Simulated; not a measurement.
Born–Oppenheimer molecular dynamics of CH6NSi (9 atoms, charge 0, multiplicity 2). It starts at the highest image of a converged band. Of that band: The profile has 2 maxima (images 2, 4) with wells between them (image 3): this band takes more than one step, which may be the mechanism or a detour left from its start path. Neighbouring images differ by up to 2.8 eV, so the band resolves the path poorly. A vibrational analysis at the climbing image gives one clearly imaginary mode, 1448i cm⁻¹: a first-order saddle point.

All numbers below come from UKS B3LYP-D4/def2-mTZVP.

* ensemble: NVE (velocity Verlet)
* time step: 0.5 fs
* steps asked: 200
* starting velocities drawn for: 300 K
* seed: 8846

First frame:

```xyz
9
Properties=species:S:1:pos:R:3
C -0.962 0.523 -1.295
Si 0.473 0.438 -0.267
N 0.382 -0.724 1.202
H -1.969 0.511 -0.890
H -0.892 1.004 -2.267
H 0.885 0.546 1.411
H 1.723 0.000 -0.939
H 0.922 -1.585 1.282
H -0.474 -0.760 1.746
```

Q: How far do the bonds stretch over the last three quarters of this one trajectory? (Pairs bonded in most of those frames.)

A: 
```
  bond  mean (Å)  spread (Å)  shortest  longest
C1–Si2     1.854       0.061      1.76     1.94
 C1–H4     1.094       0.023      1.05     1.13
 C1–H5     1.094       0.016      1.07     1.14
Si2–N3     1.753       0.049      1.67     1.82
Si2–H7     1.524       0.065      1.39     1.65
 N3–H8     1.014       0.010      1.00     1.03
 N3–H9     1.016       0.006      1.00     1.03
```

Mean temperature of the second half: 1737 K. The conserved energy stayed within 1 meV per atom of its start (net change 0.016 meV per atom), so the integration is sound. The system heated up, since it started high on the potential surface and ran downhill. A run of 0.1 ps of so small a system gives no equilibrium averages.

Time of the run: 7.6 min on 2 threads of Arm Neoverse V1 (shared host), peak memory 0.18 GiB.
